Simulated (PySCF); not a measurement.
The numbers are results of PBE0-D4/def2-TZVP // PBE0-D4/def2-SVP in PySCF 2.14.0, not measurements. Isolated molecules, 0 K electronic values unless said otherwise. Excitations are Tamm–Dancoff values on a coarser integration grid. The basis has no diffuse functions, so Rydberg states are missing or too high.

Reference species (SMILES): `c1ccncc1` (neutral, multiplicity 1).

```yaml
HOMO: -7.40 eV
HOMO–LUMO gap: 6.57 eV
dipole_moment: 2.21 D
T1 excitation (TDA): 4.14 eV
```

Changed species: `CN(C)C` (free base N(CH3)3; the reference has free base pyridine).

**Question.** What does the change do to the HOMO, HOMO–LUMO gap, dipole moment and T1 excitation (TDA)?

**Answer.** the HOMO rises by 1.32 eV, to -6.08 eV; the HOMO–LUMO gap rises by 0.66 eV, to 7.23 eV; the dipole moment drops by 1.80 D, to 0.41 D; the T1 excitation (TDA) increases by 1.62 eV, to 5.76 eV.
